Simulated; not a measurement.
Antifluorite Na₂Se, treated with B3LYP (VWN-RPA form) (plane waves, PAW).

Numerical settings: plane-wave cutoff 460 eV, 6×6×6 k mesh, Fermi–Dirac smearing 0.01 eV, scalar-relativistic PAW data made under PBE.

Properties against volume:

```
V (Å³/atom)  P (GPa)  direct gap at Γ (eV)
-----------  -------  --------------------
25.395          1.42                 3.490
26.009          0.73                 3.411
26.731          0.03                 3.324
27.400         -0.55                 3.247
28.068         -1.05                 3.174
```

A straight line through the gaps at Γ against ln V gives a volume deformation potential dE_g(Γ)/d ln V of -3.2 eV: the gap at Γ widens under compression.

Spin–orbit coupling is not included.
